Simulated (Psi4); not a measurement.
# BNH4 (SMILES BN): B3LYP/6-31G(d) (spherical functions)

What is the vertical ionisation energy of BNH4 at B3LYP/6-31G* (spherical functions)? 

The calculation is run with Psi4 1.11.

## Step 1: The structure to begin with

BNH4: 6 atoms, total charge 0, spin state singlet. SMILES: `BN`. Geometry: relaxed at PBE0-D4/def2-TZVP.

Bond lengths: B1–N2 1.385 Å, B1–H3 1.197 Å, B1–H4 1.197 Å, N2–H5 1.006 Å, N2–H6 1.006 Å. Angles: B1–N2–H5 123.2°, B1–N2–H6 123.2°, N2–B1–H3 119.0°, N2–B1–H4 119.0°, H5–N2–H6 113.5°, H3–B1–H4 122.0°.

## Step 2: Energy and gradient at B3LYP/6-31G(d) (spherical functions)

File calc.py:

```python
import psi4

psi4.set_memory(1600000000)
psi4.set_num_threads(1)
psi4.core.set_output_file('output.dat', False)

m = psi4.geometry("""
0 1
B     -0.128200    -0.679600    -0.025600
N      0.146100     0.677400     0.010800
H      0.225800    -1.368000     0.887500
H     -0.712000    -1.128700    -0.969200
H     -0.121600     1.313700    -0.720800
H      0.632000     1.121400     0.771300
symmetry c1
no_reorient
no_com
""")

psi4.set_options({
    'basis': '6-31G*',
    'puream': True,
    'e_convergence': 1e-09,
    'd_convergence': 1e-08,
    'scf_type': 'pk',
    'dft_radial_points': 99,
    'dft_spherical_points': 590,
})

e, wfn = psi4.gradient("b3lyp", molecule=m, return_wfn=True)
print('gradient / Eh bohr^-1')
print(e.np.round(6))
print(f'energy = {wfn.energy():.10f} Eh')
```

Started as:

```console
$ python calc.py
```

output.dat:

```text
[...]
  Running in c1 symmetry.
[...]
  Nuclear repulsion =   32.316093047941223
[...]
  Multiplicity = 1
[...]
  Nalpha       = 8
  Nbeta        = 8
[...]
    Number of basis functions: 36
[...]
   @RKS iter   1:   -81.83224525175859   -3.23827e-01   1.84126e-02 ADIIS/DIIS
[...]
   @RKS iter   9:   -82.03766045125261   -5.25802e-13   3.24707e-09 DIIS
[...]
    Orbital Energies [Eh]
    ---------------------
    Doubly Occupied:
       1A    -14.326634     2A     -6.722098     3A     -0.867526
       4A     -0.520102     5A     -0.512794     6A     -0.384827
       7A     -0.312739     8A     -0.295414
[...]
  @RKS Final Energy:   -82.03766045125261
   => Energetics <=
    Nuclear Repulsion Energy =             32.3160930479412229
    One-Electron Energy =                -173.5439669432106768
    Two-Electron Energy =                  69.3070663392742006
    DFT Exchange-Correlation Energy =     -10.1168528952573471
    Empirical Dispersion Energy =           0.0000000000000000
    VV10 Nonlocal Energy =                  0.0000000000000000
    Total Energy =                        -82.0376604512526058
[...]
 Multipole Moments:
 ------------------------------------------------------------------------------------
     Multipole            Electronic (a.u.)      Nuclear  (a.u.)        Total (a.u.)
 ------------------------------------------------------------------------------------
 L = 1.  Multiply by 2.5417464519 to convert [e a0] to [Debye]
 Dipole X            :         -0.5999250            0.7670398            0.1671149
 Dipole Y            :         -1.5956739            2.4230068            0.8273330
 Dipole Z            :          0.1801500           -0.1579811            0.0221689
 Magnitude           :                                                    0.8443333
[...]
  -Total Gradient:
     Atom            X                  Y                   Z
    ------   -----------------  -----------------  -----------------
       1        0.001308386580     0.006555698663     0.000162002349
       2       -0.000175873008    -0.001072620600     0.000039624450
       3        0.000012171991     0.000165912203    -0.000042795992
       4        0.000063028921     0.000154718239     0.000059574920
       5        0.001139755642    -0.003326238031     0.003334357161
       6       -0.002347535515    -0.002477790005    -0.003552771588
[...]
```

On the terminal:

```text
gradient / Eh bohr^-1
[[ 1.308e-03  6.556e-03  1.620e-04]
 [-1.760e-04 -1.073e-03  4.000e-05]
 [ 1.200e-05  1.660e-04 -4.300e-05]
 [ 6.300e-05  1.550e-04  6.000e-05]
 [ 1.140e-03 -3.326e-03  3.334e-03]
 [-2.348e-03 -2.478e-03 -3.553e-03]]
energy = -82.0376604513 Eh
```

Wall time 7.2 s (1 thread of Intel Xeon Platinum 8375C at 2.90GHz (Ice Lake), shared host); peak memory 0.58 GiB.

## Step 3: The doublet cation: a single-point energy at UB3LYP/6-31G(d) (spherical functions)

File calc.py:

```python
import psi4

psi4.set_memory(1600000000)
psi4.set_num_threads(1)
psi4.set_output_file('run.log', False)

geom = psi4.geometry("""
1 2
B     -0.24226289    -1.28425787    -0.04837699
N      0.27608899     1.28010048     0.02040904
H      0.42670016    -2.58514534     1.67713194
H     -1.34548500    -2.13293388    -1.83152256
H     -0.22979070     2.48253321    -1.36211459
H      1.19430691     2.11913888     1.45754576
units au
symmetry c1
no_reorient
no_com
""")

psi4.set_options({
    'reference': 'uks',
    'puream': True,
    'e_convergence': 1e-09,
    'd_convergence': 1e-08,
    'scf_type': 'pk',
    'dft_radial_points': 99,
    'dft_spherical_points': 590,
    'maxiter': 100,
})

e, wfn = psi4.energy("b3lyp/6-31G*", return_wfn=True)
psi4.oeprop(wfn, "LOWDIN_CHARGES", "DIPOLE", "MULLIKEN_CHARGES", title="B3LYP")
print('E =', round(e, 9))
```

Started as:

```console
$ python calc.py
```

run.log (excerpt; [...] marks lines left out):

```text
[...]
  Running in c1 symmetry.
[...]
  Nuclear repulsion =   32.316093054913715
[...]
  Multiplicity = 2
[...]
  Nalpha       = 8
  Nbeta        = 7
[...]
    Number of basis functions: 36
[...]
   @UKS iter   1:   -81.44726765636574    6.11510e-02   1.68329e-02 DIIS/ADIIS
[...]
   @UKS iter  18:   -81.62567780690254   -3.97904e-13   4.62340e-09 DIIS
[...]
   @S^2 Observed:                7.525185193E-01
[...]
  @UKS Final Energy:   -81.62567780690254
   => Energetics <=
    Nuclear Repulsion Energy =             32.3160930549137149
    One-Electron Energy =                -168.0162319226523664
    Two-Electron Energy =                  63.9432044293051263
    DFT Exchange-Correlation Energy =      -9.8687433684690280
    Empirical Dispersion Energy =           0.0000000000000000
    VV10 Nonlocal Energy =                  0.0000000000000000
    Total Energy =                        -81.6256778069025444
  UHF NO Occupations:
  HONO-2 :    6  A 1.9997433
  HONO-1 :    7  A 1.9991433
[...]
 Multipole Moments:
 ------------------------------------------------------------------------------------
     Multipole            Electronic (a.u.)      Nuclear  (a.u.)        Total (a.u.)
 ------------------------------------------------------------------------------------
 L = 1.  Multiply by 2.5417464519 to convert [e a0] to [Debye]
 Dipole X            :         -0.5034772            0.7670398            0.2635627
 Dipole Y            :         -1.2042398            2.4230069            1.2187671
 Dipole Z            :          0.1766890           -0.1579811            0.0187079
 Magnitude           :                                                    1.2470800
[...]
  Mulliken Charges: (a.u.)
   Center  Symbol    Alpha    Beta     Spin     Total
       1     B     2.45700  2.40668  0.05032  0.13633
       2     N     4.16706  3.14885  1.01821 -0.31590
       3     H     0.43609  0.43962 -0.00354  0.12429
       4     H     0.43608  0.43962 -0.00354  0.12430
       5     H     0.25189  0.28262 -0.03073  0.46550
       6     H     0.25189  0.28262 -0.03073  0.46549
   Total alpha =  8.00000, Total beta =  7.00000, Total charge =  1.00000
  Lowdin Charges: (a.u.)
   Center  Symbol    Alpha    Beta     Spin     Total
[...]
```

On the terminal:

```text
E = -81.625677807
```

Run time: 16 s. Hardware: 1 thread of Intel Xeon Platinum 8375C at 2.90GHz (Ice Lake), shared host; peak memory 0.57 GiB.

## Step 4: Results

At B3LYP/6-31G* (spherical functions):

| quantity | value |
| --- | --- |
| singlet BNH4: total energy | -82.03766 Eh |
| singlet BNH4: dipole moment | 2.15 D |
| singlet BNH4: HOMO energy | -8.04 eV |
| singlet BNH4: LUMO energy | 0.71 eV |
| singlet BNH4: HOMO–LUMO gap | 8.74 eV |
| singlet BNH4: largest force on an atom | 0.344 eV/Å |
| doublet cation: total energy | -81.62568 Eh |
| doublet cation: HOMO energy (highest over α and β) | -15.86 eV |
| doublet cation: LUMO energy (lowest over α and β) | -14.39 eV |
| doublet cation: ⟨S²⟩ | 0.753 |
| vertical ionisation energy (to the doublet cation) | 11.211 eV |

In words: The vertical ionisation energy comes to 11.21 eV (259 kcal/mol). The largest force (singlet BNH4) is 0.34 eV/Å: the shape isn't a stationary point for this species at this level. The negative HOMO energy of the first species, 8.04 eV, lies 3.17 eV below that difference.
